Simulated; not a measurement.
# Sn2 substitution

Start structure (C$_{4}$H$_{10}$FO (charge -1), closed shell), relaxed at PBE0-D4/def2-TZVPD:

F1  (-1.529, -0.060, 2.569)
C2  (-0.481, 0.079, 1.615)
C3  (-0.782, 1.224, 0.690)
C4  (-0.281, -1.211, 0.875)
O5  (1.612, 0.242, -1.017)
C6  (1.182, -0.050, -2.252)
H7  (0.410, 0.308, 2.209)
H8  (-0.868, 2.168, 1.235)
H9  (-1.717, 1.039, 0.152)
H10  (0.050, 1.254, -0.036)
H11  (-0.018, -2.025, 1.556)
H12  (-1.191, -1.482, 0.331)
H13  (0.534, -1.017, 0.149)
H14  (0.422, -0.887, -2.309)
H15  (0.673, 0.798, -2.796)
H16  (1.984, -0.379, -2.972)
(Å)

The step: [C₃H₇F ([CH3][CH]([CH3])[F]) + CH₃O ([CH3][O])]⁻ → [C₄H₁₀O ([CH3][O][CH]([CH3])[CH3]) + F]⁻; bonds formed: C2–O5; bonds broken: F1–C2. Program: an electronic-structure code. Basis: def2-TZVPPD and def2-QZVPPD. Cores are frozen in the correlated methods. Extrapolation: Hartree–Fock as exp(−7.88 √X), correlation as X^−2.97. Energies below are by CCSD(T) at an estimated basis limit (MP2 extrapolated from triple and quadruple zeta, plus CCSD(T) − MP2 in triple zeta).

Problem. What are the electronic barrier and the energy of the step, from the start structure to the end structure? (To be estimated.)

Solution. Computed: Barrier 83.8 kJ/mol; step energy -58.6 kJ/mol (downhill); reverse barrier, their difference, 142.4 kJ/mol. Barrier and step energy count from the start structure, the reverse barrier from the end structure.

The saddle point: One imaginary mode of 514i cm⁻¹.
```json
{"pair": "C2–O5", "start (Å)": "3.37", "saddle (Å)": "2.02", "end (Å)": "1.45"}
{"pair": "F1–C2", "start (Å)": "1.42", "saddle (Å)": "1.88", "end (Å)": "3.24"}
```

Zero-point energy (harmonic, PBE0-D4): ZPE is 347.4 kJ/mol at the start and 348.6 kJ/mol at the saddle, so the barrier goes from 83.8 to 85.0 kJ/mol.

T1 diagnostic: at most 0.019.

Labels in which every atom is bracketed show which atoms are joined, not bond orders.

For scale, one of the runs: CCSD(T)/def2-TZVPPD, 398 basis functions, launched by `dft run in.yaml --threads 2 --pin off --events-out ev --progress --plain --max-ram 20480MiB --backend cuda --devices 0, --max-vram 18GiB`. Time: 18 s of wall clock on 2 CPU threads and a share of one NVIDIA H100; the host was shared. Peak host memory: 0.92 GiB.
